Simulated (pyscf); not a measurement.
H₂N–InH–Cl (SMILES [NH2][InH][Cl]) → Cl–In (SMILES [Cl][In]) [singlet] + NH₃ (SMILES N), a 1,1-elimination (singlet surface; In–N, H–In broken, H–N formed). Structures and frequencies: ωB97X-D3(BJ)/def2-SVP in PySCF. Correlated levels are frozen-core, on RHF or UHF. ΔMP2 is the change of the MP2 total energy from the triple- to the quadruple-zeta basis. Energies in kcal/mol from the reactant's lowest minimum found.

Small-basis levels: PySCF, no dispersion term, spherical d functions. AM1 to PM7: differences of heats of formation from MOPAC. GFN2-xTB: tblite. Cost: rough CPU time at the saddle relative to B3LYP/6-31G*+LANL2DZ, from one job on a shared machine.

| level | barrier | reaction energy | cost |
|---|---|---|---|
| SVWN5/6-31G*+LANL2DZ | 40.0 | -3.3 | 0.9 |
| PBE/6-31G*+LANL2DZ | 41.7 | -7.5 | 1 |
| B3LYP/6-31G*+LANL2DZ | 49.8 | -7.5 | 1 |
| M06-2X/6-31G*+LANL2DZ | 55.3 | -5.0 | 2 |
| PBE/def2-SVP | 36.1 | -20.2 | 3 |
| B3LYP/def2-SVP | 42.5 | -23.6 | 2 |
| GFN2-xTB | 21.8 | -35.3 | – |
| PM3 | 50.5 | -5.4 | – |
| PM6 | 43.4 | -39.5 | – |
| CCSD(T)/def2-TZVPP + ΔMP2(QZVPP) | 47.0 | -16.9 | – |

Against the last row the barrier runs from -25.2 (GFN2-xTB) to +8.2 kcal/mol (M06-2X/6-31G*+LANL2DZ). CCSD(T)/def2-TZVPP + ΔMP2(QZVPP) has limits of its own. On the product side the descent ends in a bound adduct (not fully relaxed), 13.2 kcal/mol under the separated species and 79.7 kcal/mol under the saddle at ωB97X-D3(BJ)/def2-TZVP. At ωB97X-D3(BJ) the barrier from the zero used here is 53.5 kcal/mol. One saddle was located; it need not be the lowest between these sides. The CCSD(T) − MP2 part came from the unnamed code, without density fitting, on the same reference. The frozen core leaves the outer d or s,p core shells of the metals and heavy elements correlated in the MP2 and CC values, and def2-TZVPP describes them poorly, which can shift differences by a few kcal/mol. Elements past Kr carry the def2 core potentials, without spin-orbit coupling.
